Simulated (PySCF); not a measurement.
**Level of theory and gas-phase deprotonation enthalpies: phenylium**

Structure: `[C+]1=CC=CC=C1` ([C6H5]+). Non-hydrogen atoms are numbered in `[C+:1]1=[CH:2][CH:3]=[CH:4][CH:5]=[CH:6]1`. These are map numbers, not IUPAC locants.

All levels share the PBE0-D3(BJ)/ma-def2-SVP structures and the GFN2-xTB thermal terms; only the single-point energies (PySCF) change. Values are gas-phase deprotonation enthalpies (298 K, kJ/mol).

| level | C2 | C4 | time |
| --- | --- | --- | --- |
| PBE0-D3(BJ)/def2-SV(P) | 874 | 960 | 9.2 s |
| PBE0-D3(BJ)/pcseg-1 | 874 | 962 | 11 s |
| PBE0-D3(BJ)/ma-def2-SVP | 878 | 966 | 15 s |
| PBE0-D3(BJ)/def2-SVP | 883 | 970 | 11 s |
| PBE0-D3(BJ)/6-31+G* | 886 | 971 | 14 s |
| PBE0-D3(BJ)/6-311++G(2d,2p) | 889 | 980 | 33 s |
| PBE0-D3(BJ)/pcseg-2 | 890 | 982 | 45 s |
| PBE0-D3(BJ)/ma-def2-TZVP | 891 | 981 | – |
| PBE0-D3(BJ)/6-31G* | 904 | 987 | 9.6 s |

Times are wall times for all single points of a level on 1 thread of Arm Neoverse V2, a shared host; the dash marks the run that also made the structures.

The widest spread is that of C2: 30 kJ/mol, from 874 to 904.

Note: C3 is not listed: the run failed or kept an imaginary mode, or the ion rearranged or equalled another.
